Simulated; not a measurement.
C3H3NO can be A, `c1cocn1`, or B, `C#COC=N`.

Isolated molecules relaxed with PBE0-D4/def2-TZVP; ΔE leaves out vibrations. CCSD(T)/CBS adds triple-zeta CCSD(T) − MP2 to the extrapolated MP2 energy (def2 sets, frozen cores). DFT in def2-TZVPP. B3LYP here is the variant with VWN-RPA as its local correlation; programs differ in this. Each species was taken in one conformer, which may not be the lowest.

**Question.** Which isomer does CCSD(T)/CBS put lower? Give the gap. (Best estimate.)

**Answer.** The program gave: A, by 53.1 kcal/mol.

**Question.** Give E(B) − E(A) in kcal/mol with LDA (SPW92), CCSD(T)/def2-SVP, B3LYP-D4, ωB97M-V, r2SCAN-D4, B3LYP, MP2/def2-TZVPP. (Best estimate.)

**Answer.** The calculation gave: LDA (SPW92) 61.5, CCSD(T)/def2-SVP 56.1, B3LYP-D4 51.8, ωB97M-V 54.4, r2SCAN-D4 56.1, B3LYP 51.2, MP2/def2-TZVPP 55.6. None reverses the order clearly.

**Question.** Does the order hold for the free energy at 298.15 K (harmonic terms from PBE0-D4)? (An estimate is asked.)

**Answer.** Computed: Yes: G(B) − G(A) = +49.5 kcal/mol, for one conformer each.

Largest T1 diagnostic: 0.015.

Leaving LDA and LC-ωPBE aside and taking each functional with its dispersion term where it has one, the values, not all of them listed here, spread over 9.4 kcal/mol, from BLYP-D4 to PBE-QIDH. LDA lies +6.4 kcal/mol from PBE without D4. From r2SCAN to r2SCAN0 (25 % exact exchange), in def2-TZVPP and without D4, E(B) − E(A) moves by +1.7 kcal/mol.

Wall times of runs on species here (8 atoms): BLYP-D4/def2-TZVPP single point (2 runs), 2.3 to 2.4 s each; B3LYP-D4/def2-TZVPP single point (2 runs), 3.8 s each; wB97M-V/def2-TZVPP single point (2 runs), 10 to 11 s each; PBE0-D4/def2-TZVP vibrational analysis (2 runs), 1.8 to 1.9 min each. They ran on 2 threads of Arm Neoverse V1 (where recorded). Some hosts were shared with other jobs. The program was a development build.
